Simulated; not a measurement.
Input for the program: U-B3LYP/def2-TZVPPD on NaF, a point of a bond scan (R = 1.542 Å). Files ending in .json are basis or fitting sets from the Basis Set Exchange.

Input:
```yaml
crystal:
  periodic: [false, false, false]
  atoms:
    - {symbol: Na, position_ang: [-0.00000000, -0.00000000, -0.86715616]}
    - {symbol: F, position_ang: [0.00000000, 0.00000000, 0.67445479]}
basis:
  gaussian:
    orbitals: def2-TZVPPD.json
hamiltonian:
  xc: {name: B3LYP}
magnetization: {spin_polarized: true, initial_magnetization: 0}
```

Program output:

```
WARN dft: RAYON_NUM_THREADS=1 ignored (pool sized by the plan → 1); use --threads N
Functional definition: B3LYP
integrals: 0.02 GiB planned
515 factors; their error is unknown
mean field: 0.21 GiB planned
mean field evaluation 1: about -7129.2373 eV, gradient 4.1e1 eV
mean field evaluation 2: about -7012.4411 eV, gradient 1.6e2 eV
mean field evaluation 4: about -7134.1494 eV, gradient 1.5e0 eV
mean field evaluation 8: about -7134.1542 eV, gradient 1.4e-2 eV
mean field -7134.17965000 eV, -262.1762664169 hartree, gradient 5.0e-5 eV, S^2 0.000000; 0 other end points of the search recorded, 0 dependent functions left out
reference -7134.17984145 eV, -262.1762734526 hartree; 10, 10 occupied and 65, 65 virtual orbitals, 515 factors
Total energy: -7134.17984145 eV, -262.1762734526 hartree
```

The calculation finished and met its thresholds.

Cost: roughly 0.9 core-seconds.
